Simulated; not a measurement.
Born–Oppenheimer molecular dynamics of F2H2Si (5 atoms, charge 0, multiplicity 1). It goes on from the last frame of an earlier run, with new velocities.

Computed with an electronic-structure code, RKS PBE0-D4/def2-SVP.

| Item | Value |
| --- | --- |
| ensemble | NVE (velocity Verlet) |
| time step | 0.25 fs |
| steps asked | 166 |
| starting velocities drawn for | 100 K |
| masses | H 2.014 u |
| seed | 948174 |

Frames 2.5 fs apart, positions in Å.

Velocities at 7.5 fs (Å/ps):

```
Si 2.19 -0.24 0.77
H -36.45 16.60 -11.10
F -6.14 2.59 -2.26
F 6.00 -2.23 2.44
H 7.20 -16.62 -1.32
```

```xyz
5
Properties=species:S:1:pos:R:3 time_fs=7.5 energy_less_start_eV=-0.279 T=819
Si 0.044 0.065 -0.024
H 0.233 0.085 1.368
F 1.598 -0.151 -0.476
F -0.929 1.308 -0.494
H -0.734 -0.986 -0.769
5
Properties=species:S:1:pos:R:3 time_fs=10 energy_less_start_eV=-0.346 T=992
Si 0.048 0.063 -0.025
H 0.139 0.128 1.369
F 1.582 -0.143 -0.482
F -0.912 1.302 -0.488
H -0.710 -1.028 -0.763
5
Properties=species:S:1:pos:R:3 time_fs=12.5 energy_less_start_eV=-0.458 T=1280
Si 0.049 0.060 -0.030
H 0.044 0.172 1.422
F 1.566 -0.133 -0.490
F -0.892 1.297 -0.481
H -0.672 -1.067 -0.739
5
Properties=species:S:1:pos:R:3 time_fs=15 energy_less_start_eV=-0.447 T=1252
Si 0.046 0.054 -0.036
H -0.047 0.211 1.490
F 1.552 -0.121 -0.498
F -0.869 1.293 -0.475
H -0.625 -1.102 -0.699
5
Properties=species:S:1:pos:R:3 time_fs=17.5 energy_less_start_eV=-0.360 T=1028
Si 0.040 0.046 -0.039
H -0.126 0.238 1.534
F 1.540 -0.107 -0.507
F -0.844 1.291 -0.471
H -0.577 -1.137 -0.650
5
Properties=species:S:1:pos:R:3 time_fs=20 energy_less_start_eV=-0.338 T=970
Si 0.030 0.036 -0.036
H -0.186 0.249 1.535
F 1.533 -0.091 -0.518
F -0.820 1.293 -0.470
H -0.536 -1.180 -0.599
5
Properties=species:S:1:pos:R:3 time_fs=22.5 energy_less_start_eV=-0.416 T=1173
Si 0.017 0.025 -0.027
H -0.223 0.242 1.492
F 1.528 -0.073 -0.529
F -0.796 1.298 -0.473
H -0.509 -1.234 -0.552
5
Properties=species:S:1:pos:R:3 time_fs=25 energy_less_start_eV=-0.485 T=1349
Si 0.004 0.011 -0.013
H -0.236 0.218 1.424
F 1.526 -0.052 -0.540
F -0.774 1.307 -0.480
H -0.497 -1.293 -0.511
5
Properties=species:S:1:pos:R:3 time_fs=27.5 energy_less_start_eV=-0.436 T=1223
Si -0.010 -0.005 0.002
H -0.231 0.183 1.370
F 1.524 -0.031 -0.550
F -0.752 1.319 -0.491
H -0.496 -1.346 -0.473
5
Properties=species:S:1:pos:R:3 time_fs=30 energy_less_start_eV=-0.420 T=1182
Si -0.022 -0.024 0.015
H -0.214 0.143 1.374
F 1.520 -0.008 -0.559
F -0.732 1.332 -0.504
H -0.503 -1.384 -0.439
5
Properties=species:S:1:pos:R:3 time_fs=32.5 energy_less_start_eV=-0.507 T=1407
Si -0.031 -0.044 0.022
H -0.191 0.104 1.446
F 1.513 0.016 -0.566
F -0.712 1.344 -0.520
H -0.518 -1.401 -0.409
5
Properties=species:S:1:pos:R:3 time_fs=35 energy_less_start_eV=-0.488 T=1357
Si -0.039 -0.063 0.028
H -0.159 0.065 1.544
F 1.503 0.039 -0.571
F -0.691 1.352 -0.536
H -0.539 -1.399 -0.386
```

Of the whole run (42 fs, mean temperature of the second half 1201 K): The conserved energy stayed within 0.044 meV per atom of its start (net change -0.014 meV per atom), so the integration is sound. The kinetic energy rose, since the run started high on the potential surface and went downhill. A run of 0.042 ps of so small a system gives no equilibrium averages.

Time of the run: 3 min on 1 thread of Arm Neoverse V1, on a shared host, peak memory 0.086 GiB.
